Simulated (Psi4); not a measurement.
# wB97X-D/aug-cc-pVDZ (sweep point 4) run of CN− (cyanide)

What is the vertical ionisation energy of CN− (cyanide) at wB97X-D/aug-cc-pVDZ (sweep point 4)? 

Program for the calculation: Psi4 1.11.

4 further runs of the same task are left out: 4 set aside as unsound or not needed.

## (1) The structure to begin with

CN− has 2 atoms, charge -1, and is taken as a singlet. As SMILES, `[C-]#N`. Geometry: relaxed at PBE0-D4/def2-TZVPD.

Bond lengths: C1–N2 1.170 Å.

## (2) The energy at wB97X-D/aug-cc-pVDZ (sweep point 4)

Input file cn.inp:

```
memory 1600 mb

molecule geom {
  -1 1
  C      0.499700    -0.161700     0.257300
  N     -0.499700     0.161700    -0.257300
  symmetry c1
}

set {
  puream               true
  scf_type             pk
  dft_radial_points    50
  dft_spherical_points 194
}

energy('wb97x-d/aug-cc-pVDZ')
print_variables()
```

On the command line:

```sh
$ psi4 -n 1 cn.inp cn.out
```

cn.out:

```text
[...]
  Running in c1 symmetry.
[...]
  Nuclear repulsion =   19.000956281889884
[...]
  Multiplicity = 1
[...]
  Nalpha       = 7
  Nbeta        = 7
[...]
    Number of basis functions: 46
[...]
   @RKS iter   1:   -92.65741522350032   -7.59595e-01   1.21222e-02 DIIS/ADIIS
[...]
   @RKS iter   8:   -92.83385660608845   -2.25118e-08   3.98766e-07 DIIS
[...]
    Orbital Energies [Eh]
    ---------------------
    Doubly Occupied:
       1A    -14.178718     2A    -10.043149     3A     -0.728413
       4A     -0.248496     5A     -0.159686     6A     -0.159686
       7A     -0.127598
[...]
  @RKS Final Energy:   -92.83385660608845
   => Energetics <=
    Nuclear Repulsion Energy =             19.0009562818898843
    One-Electron Energy =                -166.5385213227139616
    Two-Electron Energy =                  63.2795593527897751
    DFT Exchange-Correlation Energy =      -8.5758500838989367
    Empirical Dispersion Energy =          -0.0000008341552152
    VV10 Nonlocal Energy =                  0.0000000000000000
    Total Energy =                        -92.8338566060884460
[...]
 Multipole Moments:
 ------------------------------------------------------------------------------------
     Multipole            Electronic (a.u.)      Nuclear  (a.u.)        Total (a.u.)
 ------------------------------------------------------------------------------------
 L = 1.  Multiply by 2.5417464519 to convert [e a0] to [Debye]
 Dipole X            :         -0.0000000           -0.0000000           -0.0000000
 Dipole Y            :          0.0000000            0.0000000            0.0000000
 Dipole Z            :         -0.2470022            0.0015679           -0.2454343
 Magnitude           :                                                    0.2454343
[...]
```

Wall time 3.6 s (1 thread of Intel Xeon Platinum 8259CL at 2.50GHz (Skylake/Cascade Lake), shared host); peak memory 0.26 GiB.

## (3) Doublet neutral CN, same level

Input file job.in:

```
memory 1600 MB

molecule {
  0 2
  C      0.499700    -0.161700     0.257300
  N     -0.499700     0.161700    -0.257300
  symmetry c1
}

set {
  basis                aug-cc-pVDZ
  reference            uks
  puream               true
  scf_type             pk
  dft_radial_points    50
  dft_spherical_points 194
  maxiter              150
}

result = energy('wb97x-d')
print_variables()
```

On the command line:

```sh
$ psi4 -i job.in -o job.out -n 1
```

job.out:

```text
[...]
  Running in c1 symmetry.
[...]
  Nuclear repulsion =   19.000956281889884
[...]
  Multiplicity = 2
[...]
  Nalpha       = 7
  Nbeta        = 6
[...]
    Number of basis functions: 46
[...]
   @UKS iter   1:   -92.57070421217237   -6.72884e-01   1.10320e-02 DIIS/ADIIS
[...]
   @UKS iter   9:   -92.68383690659405   -1.98726e-07   5.85704e-07 DIIS
[...]
   @S^2 Observed:                7.637279168E-01
[...]
    Orbital Energies [Eh]
    ---------------------
    Alpha Occupied:
       1A    -14.522274     2A    -10.426334     3A     -1.065646
       4A     -0.599029     5A     -0.496044     6A     -0.478456
       7A     -0.478456
    Alpha Virtual:
       8A      0.051039     9A      0.051039    10A      0.081629
      11A      0.089732    12A      0.111363    13A      0.111363
      14A      0.185535    15A      0.208972    16A      0.208972
      17A      0.290118    18A      0.389898    19A      0.389898
      20A      0.439658    21A      0.524845    22A      0.524845
      23A      0.586512    24A      0.606421    25A      0.606421
[...]
  @UKS Final Energy:   -92.68383690659405
   => Energetics <=
    Nuclear Repulsion Energy =             19.0009562818898843
    One-Electron Energy =                -162.1088112156286911
    Two-Electron Energy =                  58.8567868571320645
    DFT Exchange-Correlation Energy =      -8.4327679958321138
    Empirical Dispersion Energy =          -0.0000008341552152
    VV10 Nonlocal Energy =                  0.0000000000000000
    Total Energy =                        -92.6838369065940526
[...]
 Multipole Moments:
 ------------------------------------------------------------------------------------
     Multipole            Electronic (a.u.)      Nuclear  (a.u.)        Total (a.u.)
 ------------------------------------------------------------------------------------
 L = 1.  Multiply by 2.5417464519 to convert [e a0] to [Debye]
 Dipole X            :         -0.0000000           -0.0000000           -0.0000000
 Dipole Y            :          0.0000000            0.0000000            0.0000000
 Dipole Z            :          0.6062902            0.0015679            0.6078581
 Magnitude           :                                                    0.6078581
[...]
```

Run time: 4.8 s. Hardware: 1 thread of Intel Xeon Platinum 8259CL at 2.50GHz (Skylake/Cascade Lake), shared host; peak memory 0.26 GiB.

## (4) Summary of results

At wB97X-D/aug-cc-pVDZ (sweep point 4):

| quantity | value |
| --- | --- |
| singlet CN−: total energy | -92.83386 Eh |
| singlet CN−: HOMO energy | -3.47 eV |
| singlet CN−: LUMO energy | 6.37 eV |
| singlet CN−: HOMO–LUMO gap (to an unbound level, set by the basis) | 9.84 eV |
| singlet CN−: dispersion energy | 0.00 kJ/mol |
| doublet neutral CN: total energy | -92.68384 Eh |
| doublet neutral CN: dipole moment | 1.55 D |
| doublet neutral CN: HOMO energy (highest over α and β) | -12.71 eV |
| doublet neutral CN: LUMO energy (lowest over α and β) | -4.74 eV |
| doublet neutral CN: dispersion energy | 0.00 kJ/mol |
| doublet neutral CN: ⟨S²⟩ | 0.764 |
| vertical detachment energy (to the doublet neutral) | 4.082 eV |

The vertical ionisation energy comes to 4.08 eV (394 kJ/mol). −ε(HOMO) before ionisation, 3.47 eV, is 0.61 eV below this ionisation energy.
